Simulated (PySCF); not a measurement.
Isomers of C5H10O.

All values: CAM-B3LYP/def2-SVPD (PySCF) at PBE0-D3(BJ)/def2-SVP geometries, gas phase, one conformer each. Core orbitals are frozen in the response; Δα² is half the sum of the squared differences of the principal polarisabilities.

Problem. Rank by HOMO energy, lowest first.
A. `[OH:1][CH2:2][CH:3]1[CH2:4][CH2:5][CH2:6]1` with H–O1–C2–C3 -58°, O1–C2–C3–C4 68°, C2–C3–C4–C5 141°, C3–C4–C5–C6 -19°, C4–C5–C6–C3 19°, C2–C3–C6–C5 -141°
B. `[CH2:1]=[CH:2][O:3][CH:4]([CH3:5])[CH3:6]` with C1–C2–O3–C4 1°, C2–O3–C4–C5 -158°
C. `[CH3:1][CH2:2][CH2:3][CH2:4][CH:5]=[O:6]` with C1–C2–C3–C4 180°, C2–C3–C4–C5 -178°, C3–C4–C5–O6 1° (pentanal)
D. `[CH3:1][C@H:2]1[CH2:3][CH2:4][O:5][CH2:6]1` with C1–C2–C3–C4 142°, C2–C3–C4–O5 6°, C3–C4–O5–C6 -29°, C4–O5–C6–C2 42°

Solution. A (-9.26 eV), C (-8.95 eV), D (-8.75 eV), B (-7.95 eV).

Problem. Rank by vertical ionisation energy (ΔSCF), lowest first.
A. `[OH:1][CH2:2][CH:3]1[CH2:4][CH2:5][CH2:6]1` with H–O1–C2–C3 -58°, O1–C2–C3–C4 68°, C2–C3–C4–C5 141°, C3–C4–C5–C6 -19°, C4–C5–C6–C3 19°, C2–C3–C6–C5 -141° (cyclobutanemethanol)
B. `[CH2:1]=[CH:2][O:3][CH:4]([CH3:5])[CH3:6]` with C1–C2–O3–C4 1°, C2–O3–C4–C5 -158°
C. `[CH3:1][CH2:2][CH2:3][CH2:4][CH:5]=[O:6]` with C1–C2–C3–C4 180°, C2–C3–C4–C5 -178°, C3–C4–C5–O6 1° (pentanal)
D. `[CH3:1][CH2:2][O:3][CH:4]1[CH2:5][CH2:6]1` with C1–C2–O3–C4 179°, C2–O3–C4–C5 -83°

Solution. B (8.82 eV), D (9.44 eV), C (9.98 eV), A (10.20 eV).

Problem. Rank by dipole moment, lowest first.
A. `[CH2:1]1[CH2:2][CH2:3][O:4][CH2:5][CH2:6]1` with C6–C1–C2–C3 51°, C1–C2–C3–O4 -56°, C2–C3–O4–C5 60°, C3–O4–C5–C6 -60°
B. `[CH3:1][CH2:2][O:3][CH:4]1[CH2:5][CH2:6]1` with C1–C2–O3–C4 179°, C2–O3–C4–C5 -83°
C. `[CH3:1][C:2](=[O:3])[CH:4]([CH3:5])[CH3:6]` with C1–C2–C4–C5 -178° (methyl isopropyl ketone)
D. `[CH3:1][C@H:2]1[CH2:3][CH2:4][O:5][CH2:6]1` with C1–C2–C3–C4 142°, C2–C3–C4–O5 6°, C3–C4–O5–C6 -29°, C4–O5–C6–C2 42°
E. `[CH3:1][CH2:2][CH2:3][CH2:4][CH:5]=[O:6]` with C1–C2–C3–C4 180°, C2–C3–C4–C5 -178°, C3–C4–C5–O6 1°

Solution. B (1.19 D), A (1.55 D), D (1.74 D), E (2.85 D), C (3.05 D).

All values together:

```
      SMILES  μ (D)  HOMO (eV)  LUMO (eV)  α (Å³)  Δα (Å³)  ΔSCF removal energy (eV)
     CCCCC=O   2.85      -8.95       0.54    9.69     2.83                      9.98
    C1CCOCC1   1.55      -8.66       1.40    9.27     1.27                      9.50
    OCC1CCC1   1.85      -9.26       1.27    9.40     1.66                     10.20
   C=COC(C)C   1.10      -7.95       1.37    9.97     2.93                      8.82
    CCOC1CC1   1.19      -8.64       1.50    9.61     2.38                      9.44
C[C@H]1CCOC1   1.74      -8.75       1.34    9.27     1.61                         –
 CC(=O)C(C)C   3.05      -8.65       0.69    9.53     2.11                      9.48
```

Conformers: `[CH3:1][CH2:2][CH2:3][CH2:4][CH:5]=[O:6]` with C1–C2–C3–C4 180°, C2–C3–C4–C5 -178°, C3–C4–C5–O6 1°; `[CH2:1]1[CH2:2][CH2:3][O:4][CH2:5][CH2:6]1` with C6–C1–C2–C3 51°, C1–C2–C3–O4 -56°, C2–C3–O4–C5 60°, C3–O4–C5–C6 -60°; `[OH:1][CH2:2][CH:3]1[CH2:4][CH2:5][CH2:6]1` with H–O1–C2–C3 -58°, O1–C2–C3–C4 68°, C2–C3–C4–C5 141°, C3–C4–C5–C6 -19°, C4–C5–C6–C3 19°, C2–C3–C6–C5 -141°; `[CH2:1]=[CH:2][O:3][CH:4]([CH3:5])[CH3:6]` with C1–C2–O3–C4 1°, C2–O3–C4–C5 -158°; `[CH3:1][CH2:2][O:3][CH:4]1[CH2:5][CH2:6]1` with C1–C2–O3–C4 179°, C2–O3–C4–C5 -83°; `[CH3:1][C@H:2]1[CH2:3][CH2:4][O:5][CH2:6]1` with C1–C2–C3–C4 142°, C2–C3–C4–O5 6°, C3–C4–O5–C6 -29°, C4–O5–C6–C2 42°; `[CH3:1][C:2](=[O:3])[CH:4]([CH3:5])[CH3:6]` with C1–C2–C4–C5 -178°.

A dash marks a removal energy that wasn't run or isn't settled.

Problem. By how much does the ΔSCF value exceed −ε(HOMO) over the species that have both?

Solution. By 0.80 to 1.03 eV, 0.88 eV on average, over 6 species.

Timing: 7 timed runs behind this (TDDFT CAM-B3LYP/def2-SVPD; inputs of 16 atoms) took 46 s to 2.7 min of wall time each (median 74 s), on one thread of various Arm Neoverse and Intel Xeon processors (where recorded). Some hosts were shared, so the times are rough.
